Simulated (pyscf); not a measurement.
A first-order saddle from PySCF, ωB97X-D3(BJ)/def2-SVP:

```
N
H 1 1.0155
H 1 1.3521 2 118.39
H 3 0.9956 1 149.77 2 118.62
Si 1 1.7207 2 128.36 3 -157.79
O 5 1.7131 1 89.88 2 -158.33
H 6 0.9639 5 126.53 1 151.26
H 5 1.4829 6 112.43 7 31.75
H 5 1.4851 8 110.14 6 121.93
Ti 4 1.8623 3 77.56 1 -11.34
Cl 10 2.1675 4 89.00 3 -90.91
Cl 10 2.1992 4 84.60 3 162.37
Cl 10 2.2326 4 161.77 3 43.71
```
Charge 0, spin multiplicity 1.

Surface: singlet, charge 0. Lowest wavenumbers (cm⁻¹): 1376i, 75, 114, 118, 128.

Question: What reaction is this the transition state of?

Answer: HO–SiH₂–NH–Ti(Cl)(Cl)–Cl (SMILES O[SiH2][NH][Ti]([Cl])([Cl])[Cl]) + H₂ (SMILES [H][H]) <-> H₂N–SiH₂–OH (SMILES N[SiH2]O) + Cl–TiH(Cl)–Cl (SMILES [Cl][TiH]([Cl])[Cl]), a four-centre exchange read from left to right: N–Ti, H–H broken and H–N, H–Ti formed. At ωB97M-D3(BJ)/def2-TZVP it lies +126.0 kJ/mol from the left side and +34.5 kJ/mol from the right (each side as separated species at their lowest minima found). On the reactant side the descent ends in an adduct with H₂ (not fully relaxed; its O–Ti and Si–Ti contacts lie within the titanium amide), 4.6 kJ/mol under the separated species and 130.1 kJ/mol under the saddle at ωB97X-D3(BJ)/def2-TZVP. On the product side the descent ends in an adduct with a N–Ti, O–Ti, Si–Ti contact, 118.3 kJ/mol under the separated species and 120.7 kJ/mol under the saddle at ωB97X-D3(BJ)/def2-TZVP. What is counted as broken (N–Ti) persists as a longer contact in the product adduct; parting that adduct is a step of its own. At the saddle there is also a short H–Ti contact that neither side keeps. HO–SiH₂–NH–Ti(Cl)(Cl)–Cl is closed into a ring by a dative O–Ti contact, which also brings Si close to Ti. This is the saddle that the search found; another between the same sides may lie lower.
